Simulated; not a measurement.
# Structure relaxation of ScB

These are results of DFT PBE, scalar-relativistic, plane waves, PAW, not measurements. Cutoff 420 eV, Γ-centred k mesh, Gaussian smearing, no spin polarisation in the final step.

The start puts ScB on the rock salt structure type (Fm-3m, No. 225), with Sc in place of Na, B in place of Cl, at a guessed volume.

```
CELL_PARAMETERS angstrom
0.00000 2.35683 2.35683
2.35683 0.00000 2.35683
2.35683 2.35683 0.00000
ATOMIC_POSITIONS crystal
Sc 0.00000 0.00000 0.00000
B 0.50000 0.50000 0.50000
```

Cell and atoms relax at zero pressure; the relaxation can't lower the symmetry of the start. After a coarse first stage the cell is made exact in the group found at 0.06 Å.

Formation energies are uncorrected and refer to the elements' standard structures at the same level.

Describe the relaxed structure.

It keeps Fm-3m (No. 225). The result has the rock salt structure. Conventional cell: a = 4.936 Å. Sc is coordinated by 6 B at 2.47 Å; B is coordinated by 6 Sc at 2.47 Å.

Space group Fm-3m (No. 225). a = 4.936 Å, b = 4.936 Å, c = 4.936 Å, α = 90.00°, β = 90.00°, γ = 90.00°
| atom | site | symmetry | x | y | z |
| --- | --- | --- | --- | --- | --- |
| Sc | 4a | m-3m | 0.0000 | 0.0000 | 0.0000 |
| B | 4b | m-3m | 0.5000 | 0.0000 | 0.0000 |

What are its volume, energy, density and gap?

The volume per atom is 15.04 Å³. The density is 3.08 g/cm³, the energy over the elements is 0.21 eV/atom and the gap on the 20×20×20 mesh is 0 eV (a metal).

The final run used a 20×20×20 mesh on its 2-atom cell and 0.10 eV smearing. For metals, differences of a few meV/atom aren't resolved. A later test with randomly moved atoms lowered the energy by 741 meV/atom on a coarse mesh, so it isn't stable against such moves and is likely a saddle point held by symmetry. The steps took about 25 core-seconds in all.

Cost: 6 runs of about 14 core-minutes in all, on Arm Neoverse V1 (shared hosts).